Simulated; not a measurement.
Reaction: SiO (oxosilicon, SMILES [Si-]#[O+]) → SiO+ (parent SMILES [O+]#[Si-], doublet) + e-
Each species at its own B3LYP-D3(BJ)/def2-TZVP minimum.

Total energies in hartree. Radicals and triplets start from unrestricted determinants; spin-orbit coupling is neglected. Cores are frozen in correlated methods. No relativity. In the runs below the T1 diagnostic reaches 0.027 for SiO (singlet) and is much larger, 0.077 to 0.087, for SiO+ (doublet). The UHF reference of OSi+ (parent SMILES [O+]#[Si-], doublet) is spin-contaminated (<S^2> up to 0.05 over the pure value in the sets run). The determinant of OSi+ (parent SMILES [O+]#[Si-], doublet) is a saddle point of the SCF energy; a lower one exists, which strains HF and MP2.

```tsv
species	HF/cc-pV(T+d)Z	CCSD(T)/cc-pV(T+d)Z	HF/cc-pV(Q+d)Z	CCSD(T)/cc-pV(Q+d)Z	CCSDT(Q)/cc-pV(Q+d)Z
1: SiO (oxosilicon, SMILES [O+]#[Si-])	-363.84295	-364.19893	-363.85217	-364.23098	-364.23278
2: SiO+ (parent SMILES [O+]#[Si-], doublet)	-363.46174	-363.77754	-363.47058	-363.80607	-363.81062
```

Work out the adiabatic ionisation energy (0 K, harmonic B3LYP-D3(BJ) zero-point energies) in eV: take Hartree-Fock from cc-pV(Q+d)Z, extrapolate the CCSD(T) correlation energy as X^-3 (X = 3, 4), and add CCSDT(Q) - CCSD(T) in cc-pV(Q+d)Z. The further terms named in the bracket sum to -0.00026 hartree. 1 hartree = 27.211 eV.


Species 1: correlation (64·(-0.37881) - 27·(-0.35598))/37 = -0.39547; step -0.00180; E1 = -363.85217 + (-0.39547) + (-0.00180) = -364.24944
Species 2: correlation (64·(-0.33549) - 27·(-0.31580))/37 = -0.34986; step -0.00455; E2 = -363.47058 + (-0.34986) + (-0.00455) = -363.82499
-1·E1 +1·E2 -0.00026 = 0.42419 hartree = 11.54 eV. Measured: 11.49 eV (CCCBDB table in ASE). The composite differs from it by +0.05 eV; core, relativistic and spin-orbit terms are not in it.
